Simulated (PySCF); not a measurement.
The numbers are results of B3LYP-D3(BJ)/def2-TZVP (PySCF 2.14.0), not measurements. Gas-phase values, no solvent. B3LYP has the VWN-RPA correlation part, as in Gaussian. Excitations are Tamm–Dancoff values on a coarser integration grid. The basis has no diffuse functions, so Rydberg states are missing or too high.

Reference species (SMILES): `CC(C)=O` (neutral, multiplicity 1).

The HOMO is -6.99 eV and the HOMO–LUMO gap comes out as 6.36 eV. The T1 excitation (TDA) comes out as 3.88 eV.

Changed species: `C[C@H]1OC1`.

Q: What does the change do to the HOMO, HOMO–LUMO gap and T1 excitation (TDA)?

A: the HOMO falls by 0.52 eV, to -7.51 eV; the HOMO–LUMO gap goes up by 2.37 eV, to 8.73 eV; the T1 excitation (TDA) goes up by 3.53 eV, to 7.41 eV.
